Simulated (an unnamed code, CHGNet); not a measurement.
Voigt–Reuss–Hill shear modulus (GPa) of 22 elemental solids other than molecular ones, computed with the machine-learned potential CHGNet-r²SCAN (trained on r²SCAN data) and with r²SCAN in the unnamed code (plane waves, PAW). The set holds measured phases with no doubt noted on the run or the magnetic state but for the caveats below. 4 more of the class have both values but aren't in it, for one of these reasons: built or high-temperature cells, doubts on the run or the magnetic state, unlike cells, values of zero, layered or molecular crystals. Solids without a value at one level (not run, failed, or a magnetic order lost), or held back for tests, aren't counted.

All rows, in order of the shift (worked out from unrounded values):

```tsv
solid	CHGNet-r²SCAN	r²SCAN	shift (%)
bcc K	1.93	1.23	-36
fcc Sr	6.44	5.19	-19.3
bcc Na	2.97	3.06	+3.0
hcp Tl	3.32	4.10	+24
fcc Ag	18.5	29.8	+61
fcc Cu	35.8	59.2	+65
bcc Li	2.35	5.01	+114
fcc Al	15.9	35.5	+123
diamond	230	549	+138
fcc Ca	3.88	9.46	+144
hcp Mg	8.38	23.9	+185
hcp Sc	9.20	27.6	+200
hcp Ti	13.5	51.9	+284
diamond-structure Si	17.7	68.6	+286
hcp Be	39.6	173	+337
hcp Zr	9.01	40.9	+354
hcp Os	61.8	281	+356
fcc Ir	47.3	239	+406
fcc Pb	1.77	10.3	+481
diamond-structure Ge	8.72	55.4	+535
hcp Y	3.17	24.7	+680
hcp Cd	2.36	24.7	+943
```

The shift from CHGNet-r²SCAN to r²SCAN has a median of +192 %, and eight in ten lie between +5.1 % and +530 %; r²SCAN is the larger in 20 of 22. Each level is at its own cell, so the shift holds the change of volume too.

The unnamed code's runs of these crystals have no spin polarisation. A magnetic state wasn't tried for hcp Sc, hcp Ti, hcp Y with meta-GGA or hybrid levels, which favour moments.

Spin–orbit coupling is left out, also for the solids with elements from indium on (hcp Os, hcp Tl, fcc Ir, fcc Pb); its size isn't shown.

Each level is taken at its own relaxed cell. The unnamed code's density-functional and Hartree–Fock values are scalar-relativistic unless marked +SOC, with PAW data made under PBE.

The unnamed code is a quantum-chemistry and plane-wave program.
